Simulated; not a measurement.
Input file:

```yaml
crystal:
  periodic: [false, false, false]
  atoms:
    - {symbol: Si, position_ang: [0.000000, 0.000000, 0.000000]}
    - {symbol: Se, position_ang: [0.000000, 0.000000, 2.061700]}
basis:
  gaussian: {orbitals: cc-pVDZ}
correlation: {method: sc_nevpt2, electrons: outside_noble_gas, active_space: {window: {electrons: 2, orbitals: 2}}}
accuracy: high
magnetization: {spin_polarized: true, initial_magnetization: 0}
```

```sh
$ dft run in.yaml --threads 1 --pin off --events-out ev --progress --plain --max-ram 2393MiB
```

**Question.** One thing in this input was set wrong on purpose, beside settings that are merely unusual. What is the gravest fault, and what does the program do?

**Answer.** Active space on unrestricted orbitals. How the run ends: refused.
```
Error: invalid value for `correlation.active_space`: it starts from restricted Hartree–Fock orbitals; set hamiltonian.xc: hf without magnetization.spin_polarized
```

Time and hardware: the calculation behind this (2 atoms in its input) lasted 0.03 s of wall time on one thread of Arm Neoverse V1. The host was shared, so the time is rough. The program was a development build.
